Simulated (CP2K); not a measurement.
**BH (SMILES [BH]): PBE0-D3(BJ)/TZVP-MOLOPT-PBE0-GTH (core potential, admm exchange PBEX, admm type ADMM2, hirshfeld iterated yes, ngrids 4)**

What is the vertical ionisation energy of BH at PBE0-D3(BJ)/TZVP-MOLOPT-PBE0-GTH (core potential, admm exchange PBEX, admm type ADMM2, hirshfeld iterated yes, ngrids 4)? 

The results are computed with CP2K 2026.2.

2 further runs of the same task are left out: 1 that didn't finish, 1 set aside as unsound or not needed.

## (1) The system as given

BH has 2 atoms, charge 0, and is taken as a singlet. SMILES: `[BH]`. Geometry: the measured bond length.

Bond lengths: B1–H2 1.232 Å.

## (2) The charge distribution at PBE0-D3(BJ)/TZVP-MOLOPT-PBE0-GTH (core potential, admm exchange PBEX, admm type ADMM2, hirshfeld iterated yes, ngrids 4)

run.inp reads:

```
&GLOBAL
  PROJECT_NAME run
  RUN_TYPE ENERGY_FORCE
  PRINT_LEVEL MEDIUM
&END GLOBAL

&FORCE_EVAL
  METHOD QUICKSTEP
  &DFT
    BASIS_SET_FILE_NAME BASIS_MOLOPT_UZH
    BASIS_SET_FILE_NAME BASIS_ADMM
    POTENTIAL_FILE_NAME POTENTIAL_UZH
    &QS
      METHOD GPW
      EPS_DEFAULT 1.0E-10
    &END QS
    &MGRID
      CUTOFF 350
      REL_CUTOFF 60
      NGRIDS 4
    &END MGRID
    &POISSON
      PERIODIC NONE
      POISSON_SOLVER MULTIPOLE
    &END POISSON
    &SCF
      SCF_GUESS ATOMIC
      EPS_SCF 1.0E-06
      MAX_SCF 100
      ADDED_MOS 5
      &DIAGONALIZATION
        ALGORITHM STANDARD
      &END DIAGONALIZATION
      &MIXING
        METHOD DIRECT_P_MIXING
        ALPHA 0.4
      &END MIXING
    &END SCF
    &XC
      &XC_FUNCTIONAL
        &PBE
          SCALE_X 0.75
          SCALE_C 1.0
        &END PBE
      &END XC_FUNCTIONAL
      &HF
        FRACTION 0.25
        &SCREENING
          EPS_SCHWARZ 1.0E-09
        &END SCREENING
        &MEMORY
          MAX_MEMORY 1050
        &END MEMORY
      &END HF
      &VDW_POTENTIAL
        POTENTIAL_TYPE PAIR_POTENTIAL
        &PAIR_POTENTIAL
          TYPE DFTD3(BJ)
          PARAMETER_FILE_NAME dftd3.dat
          REFERENCE_FUNCTIONAL PBE0
          R_CUTOFF 15
        &END PAIR_POTENTIAL
      &END VDW_POTENTIAL
    &END XC
    &AUXILIARY_DENSITY_MATRIX_METHOD
      ADMM_TYPE ADMM2
      EXCH_CORRECTION_FUNC PBEX
    &END AUXILIARY_DENSITY_MATRIX_METHOD
    &PRINT
      &MOMENTS
        PERIODIC F
        REFERENCE COM
        MAX_MOMENT 1
      &END MOMENTS
      &MO ON
        ENERGIES T
        OCCUPATION_NUMBERS T
        NDIGITS 6
        &EACH
          QS_SCF 0
        &END EACH
        ADD_LAST NUMERIC
      &END MO
      &LOWDIN ON
      &END LOWDIN
      &HIRSHFELD ON
        SELF_CONSISTENT T
        SHAPE_FUNCTION DENSITY
      &END HIRSHFELD
      &VORONOI ON
        FILENAME =voronoi.txt
      &END VORONOI
      &E_DENSITY_CUBE
        STRIDE 2 2 2
      &END E_DENSITY_CUBE
      &ELF_CUBE
        STRIDE 2 2 2
      &END ELF_CUBE
      &V_HARTREE_CUBE
        STRIDE 2 2 2
      &END V_HARTREE_CUBE
      &KINETIC_ENERGY ON
      &END KINETIC_ENERGY
    &END PRINT
  &END DFT
  &SUBSYS
    &CELL
      ABC 7 7 8.2
      PERIODIC NONE
    &END CELL
    &COORD
      B      3.500000     3.500000     3.483800
      H      3.500000     3.500000     4.716200
    &END COORD
    &KIND B
      BASIS_SET ORB TZVP-MOLOPT-PBE0-GTH-q3
      BASIS_SET AUX_FIT cpFIT3
      POTENTIAL GTH-PBE0-q3
    &END KIND
    &KIND H
      BASIS_SET ORB TZVP-MOLOPT-PBE0-GTH-q1
      BASIS_SET AUX_FIT cpFIT3
      POTENTIAL GTH-PBE0-q1
    &END KIND
  &END SUBSYS
  &PROPERTIES
    &RESP
      STRIDE 2
      &SPHERE_SAMPLING
        AUTO_VDW_RADII_TABLE CAMBRIDGE
        AUTO_RMIN_SCALE 1.0
        AUTO_RMAX_SCALE 2.0
      &END SPHERE_SAMPLING
    &END RESP
  &END PROPERTIES
  &PRINT
    &FORCES ON
    &END FORCES
  &END PRINT
&END FORCE_EVAL
```

Launch:

```console
$ OMP_NUM_THREADS=1 cp2k.psmp run.inp > run.out
```

The log of the run:

```text
CP2K| version string:                                       CP2K version 2026.2
[...]
 GLOBAL| Method name                                                        CP2K
[...]
 GLOBAL| Run type                                                   ENERGY_FORCE
[...]
 DFT| Spin restricted Kohn-Sham (RKS) calculation                            RKS
 DFT| Multiplicity                                                             1
[...]
 DFT| Charge                                                                   0
[...]
 FUNCTIONAL| PBE:
[...]
 QS| Method:                                                                 GPW
[...]
 QS| Density cutoff [a.u.]:                                                175.0
[...]
 QS| Relative density cutoff [a.u.]:                                        30.0
[...]
                             - Atoms:                                          2
[...]
                             - Spherical basis functions:                     23
[...]
 Number of electrons:                                                          4
[...]
     1 P_Mix/Diag. 0.40E+00    0.7     0.29162447        -3.1057680645 -3.11E+00
[...]
    13 DIIS/Diag.  0.57E-06    0.6     0.00000099        -3.2361086554 -7.08E-12
  *** SCF run converged in    13 steps ***
[...]
  Overlap energy of the core charge distribution:               0.00000026550327
  Self energy of the core charge distribution:                 -7.73696513661566
  Core Hamiltonian energy:                                      2.20111321716713
  Hartree energy:                                               3.54289489566309
  Exchange-correlation energy:                                 -0.95603715109011
  Hartree-Fock Exchange energy:                                -0.28687577482471
  Dispersion energy:                                           -0.00023897118484
  Total energy:                                                -3.23610865538183
[...]
                     Mulliken Population Analysis
 #  Atom  Element  Kind  Atomic population                           Net charge
       1     B        1          3.001275                             -0.001275
       2     H        2          0.998725                              0.001275
 # Total charge                              4.000000                 -0.000000
[...]
  Dipole moment [Debye]
    X=  0.1921565E-05 Y= -0.2263045E-06 Z=  0.1908730E+01  Total=      1.9087305
[...]
 ENERGY| Total FORCE_EVAL ( QS ) energy [hartree]             -3.236108655382159
 FORCES| Atomic forces [hartree/bohr]
 FORCES|   Atom     x               y               z               |f|
 FORCES|      1  1.32659598E-08 -3.45368074E-08  7.60142205E-05   7.60142295E-05
 FORCES|      2 -1.32691419E-08  3.45360805E-08  6.12629607E-05   6.12629719E-05
 FORCES| Sum    -3.18210831E-12 -7.26919271E-13  1.37277181E-04
 FORCES| Total atomic force                                       1.37277181E-04
[...]
```

Run time: 9.6 s. Hardware: 1 thread of Arm Neoverse V2, shared host; peak memory 0.43 GiB.

Atomic charges (e):

| atom | Mulliken | Löwdin | Hirshfeld |
| --- | --- | --- | --- |
| B1 | -0.001 | +0.079 | +0.106 |
| H2 | +0.001 | -0.079 | -0.106 |

## (3) The doublet cation, same level

qs.inp reads:

```
&GLOBAL
  PROJECT qs
  RUN_TYPE ENERGY_FORCE
  PRINT_LEVEL MEDIUM
&END GLOBAL

&FORCE_EVAL
  METHOD QS
  &DFT
    BASIS_SET_FILE_NAME BASIS_MOLOPT_UZH
    BASIS_SET_FILE_NAME BASIS_ADMM
    POTENTIAL_FILE_NAME POTENTIAL_UZH
    CHARGE 1
    MULTIPLICITY 2
    UKS T
    ! Quickstep
    &QS
      METHOD GPW
      EPS_DEFAULT 1.0E-10
    &END QS
    &MGRID
      CUTOFF 350
      REL_CUTOFF 60
      NGRIDS 4
    &END MGRID
    &POISSON
      PERIODIC NONE
      POISSON_SOLVER MULTIPOLE
    &END POISSON
    &SCF
      SCF_GUESS ATOMIC
      EPS_SCF 1.0E-06
      MAX_SCF 60
      ADDED_MOS 3
      &DIAGONALIZATION
        ALGORITHM STANDARD
      &END DIAGONALIZATION
      &MIXING
        METHOD DIRECT_P_MIXING
        ALPHA 0.4
      &END MIXING
    &END SCF
    ! exchange and correlation
    &XC
      &XC_FUNCTIONAL
        &PBE
          SCALE_X 0.75
          SCALE_C 1.0
        &END PBE
      &END XC_FUNCTIONAL
      ! exact exchange
      &HF
        FRACTION 0.25
        &SCREENING
          EPS_SCHWARZ 1.0E-09
        &END SCREENING
        &MEMORY
          MAX_MEMORY 1050
        &END MEMORY
      &END HF
      &VDW_POTENTIAL
        POTENTIAL_TYPE PAIR_POTENTIAL
        &PAIR_POTENTIAL
          TYPE DFTD3(BJ)
          PARAMETER_FILE_NAME dftd3.dat
          REFERENCE_FUNCTIONAL PBE0
          R_CUTOFF 15
        &END PAIR_POTENTIAL
      &END VDW_POTENTIAL
    &END XC
    &AUXILIARY_DENSITY_MATRIX_METHOD
      ADMM_TYPE ADMM2
      EXCH_CORRECTION_FUNC PBEX
    &END AUXILIARY_DENSITY_MATRIX_METHOD
    &PRINT
      &MOMENTS
        PERIODIC F
        REFERENCE COM
        MAX_MOMENT 1
      &END MOMENTS
      &MO ON
        ENERGIES T
        OCCUPATION_NUMBERS T
        NDIGITS 6
        &EACH
          QS_SCF 0
        &END EACH
        ADD_LAST NUMERIC
      &END MO
      &LOWDIN ON
      &END LOWDIN
      &HIRSHFELD ON
        SELF_CONSISTENT T
        SHAPE_FUNCTION DENSITY
      &END HIRSHFELD
      &VORONOI ON
        FILENAME =voronoi.txt
      &END VORONOI
      &E_DENSITY_CUBE
        STRIDE 2 2 2
      &END E_DENSITY_CUBE
      &ELF_CUBE
        STRIDE 2 2 2
      &END ELF_CUBE
      &V_HARTREE_CUBE
        STRIDE 2 2 2
      &END V_HARTREE_CUBE
      &KINETIC_ENERGY ON
      &END KINETIC_ENERGY
    &END PRINT
  &END DFT
  ! structure
  &SUBSYS
    ! vacuum box
    &CELL
      ABC 7 7 8.2
      PERIODIC NONE
    &END CELL
    &COORD
      B      3.500000     3.500000     3.483800
      H      3.500000     3.500000     4.716200
    &END COORD
    &KIND B
      BASIS_SET ORB TZVP-MOLOPT-PBE0-GTH-q3
      BASIS_SET AUX_FIT cpFIT3
      POTENTIAL GTH-PBE0-q3
    &END KIND
    &KIND H
      BASIS_SET ORB TZVP-MOLOPT-PBE0-GTH-q1
      BASIS_SET AUX_FIT cpFIT3
      POTENTIAL GTH-PBE0-q1
    &END KIND
  &END SUBSYS
  &PROPERTIES
    &RESP
      STRIDE 2
      &SPHERE_SAMPLING
        AUTO_VDW_RADII_TABLE CAMBRIDGE
        AUTO_RMIN_SCALE 1.0
        AUTO_RMAX_SCALE 2.0
      &END SPHERE_SAMPLING
    &END RESP
  &END PROPERTIES
  ! extra output
  &PRINT
    &FORCES ON
    &END FORCES
  &END PRINT
&END FORCE_EVAL
```

Launch:

```console
$ OMP_NUM_THREADS=1 cp2k.psmp -i qs.inp > qs.out 2>&1
```

The log of the run:

```text
CP2K| version string:                                       CP2K version 2026.2
[...]
 GLOBAL| Method name                                                        CP2K
[...]
 GLOBAL| Run type                                                   ENERGY_FORCE
[...]
 DFT| Spin unrestricted (spin-polarized) Kohn-Sham calculation               UKS
 DFT| Multiplicity                                                             2
[...]
 DFT| Charge                                                                   1
[...]
 FUNCTIONAL| PBE:
[...]
 QS| Method:                                                                 GPW
[...]
 QS| Density cutoff [a.u.]:                                                175.0
[...]
 QS| Relative density cutoff [a.u.]:                                        30.0
[...]
                             - Atoms:                                          2
[...]
                             - Spherical basis functions:                     23
[...]
 Number of electrons:                                                          2
[...]
     1 P_Mix/Diag. 0.40E+00    1.1     0.41375094        -2.4729497950 -2.47E+00
[...]
    16 DIIS/Diag.  0.18E-06    1.0     0.00000018        -2.8910631890 -6.23E-13
  *** SCF run converged in    16 steps ***
[...]
  Overlap energy of the core charge distribution:               0.00000026550327
  Self energy of the core charge distribution:                 -7.73696513661566
  Core Hamiltonian energy:                                      1.90920604452009
  Hartree energy:                                               3.93266459355372
  Exchange-correlation energy:                                 -0.76150204816653
  Hartree-Fock Exchange energy:                                -0.23422793663454
  Dispersion energy:                                           -0.00023897118484
  Total energy:                                                -2.89106318902448
[...]
  Ideal and single determinant S**2 :                    0.750000       0.752630
[...]
                     Mulliken Population Analysis
 #  Atom  Element  Kind  Atomic population (alpha,beta) Net charge  Spin moment
       1     B        1         1.532551     0.669902     0.797547     0.862649
       2     H        2         0.467449     0.330098     0.202453     0.137351
 # Total charge and spin        2.000000     1.000000     1.000000     1.000000
[...]
  Dipole moment [Debye]
    X=  0.3452428E-06 Y=  0.5599586E-06 Z=  0.3872037E+00  Total=      0.3872037
[...]
 ENERGY| Total FORCE_EVAL ( QS ) energy [hartree]             -2.891063189024258
 FORCES| Atomic forces [hartree/bohr]
 FORCES|   Atom     x               y               z               |f|
 FORCES|      1 -1.29540374E-08 -2.42846947E-08  1.23872048E-02   1.23872048E-02
 FORCES|      2  1.29460566E-08  2.42566224E-08 -1.22121293E-02   1.22121293E-02
 FORCES| Sum    -7.98082190E-12 -2.80723457E-11  1.75075462E-04
 FORCES| Total atomic force                                       1.75075462E-04
[...]
```

It also wrote voronoi.txt:

```text
2
# Step        0,  Time       0.0000 fs
# Cell         7.0000000000        0.0000000000        0.0000000000        0.0000000000        7.0000000000        0.0000000000        0.0000000000        0.0000000000        8.2000000000
# Atom     Z              Radius         Position(X)         Position(Y)         Position(Z)      Voronoi_Volume              Z(eff)              Charge           Dipole(X)           Dipole(Y)           Dipole(Z)     ChargeCenter(X)     ChargeCenter(Y)     ChargeCenter(Z)      Quadrupole(XX)      Quadrupole(XY)      Quadrupole(XZ)      Quadrupole(YX)      Quadrupole(YY)      Quadrupole(YZ)      Quadrupole(ZX)      Quadrupole(ZY)      Quadrupole(ZZ)
     1     5        1.9200000000        3.5000000000        3.5000000000        3.4838000000      259.3490079897        3.0000000000        0.1091194338        0.2694082060       -0.2229614692      -84.7042778298       -0.0009319244        0.0007712580        0.2930051100       -0.0075107248        0.0000000209        0.0000080392        0.0000000209       -0.0075107169       -0.0000066807        0.0000080392       -0.0000066807       -0.0184153276
     2     1        1.0900000000        3.5000000000        3.5000000000        4.7162000000      142.4509973177        1.0000000000        0.8908805662        0.0057972525       -0.0071757957       -6.7641670541       -0.0005312759        0.0006576093        0.6198865606       -0.0003092280        0.0000000004        0.0000003572        0.0000000004       -0.0003092281       -0.0000004427        0.0000003572       -0.0000004427       -0.0004854627
```

Wall time 18 s (1 thread of Arm Neoverse V2, shared host); peak memory 0.53 GiB.

Atomic charges (e):

| atom | Mulliken | Löwdin | Hirshfeld |
| --- | --- | --- | --- |
| B1 | +0.798 | +0.917 | +0.963 |
| H2 | +0.202 | +0.083 | +0.037 |

## (4) Outcome

At PBE0-D3(BJ)/TZVP-MOLOPT-PBE0-GTH (core potential, admm exchange PBEX, admm type ADMM2, hirshfeld iterated yes, ngrids 4):

```
                                          quantity         value
                          singlet BH: total energy   -3.23611 Eh
                         singlet BH: dipole moment        1.91 D
                           singlet BH: HOMO energy      -6.61 eV
                           singlet BH: LUMO energy      -2.28 eV
                         singlet BH: HOMO–LUMO gap       4.34 eV
                     singlet BH: dispersion energy  -0.63 kJ/mol
              singlet BH: largest force on an atom    0.004 eV/Å
                      doublet cation: total energy   -2.89106 Eh
doublet cation: HOMO energy (highest over α and β)     -18.06 eV
 doublet cation: LUMO energy (lowest over α and β)     -11.60 eV
                 doublet cation: dispersion energy  -0.63 kJ/mol
                              doublet cation: ⟨S²⟩         0.753
          doublet cation: largest force on an atom    0.637 eV/Å
vertical ionisation energy (to the doublet cation)      9.389 eV
```

In words: Removing an electron at fixed nuclei costs 9.39 eV (906 kJ/mol). The negative HOMO energy of the first species, 6.61 eV, lies 2.77 eV below that difference.
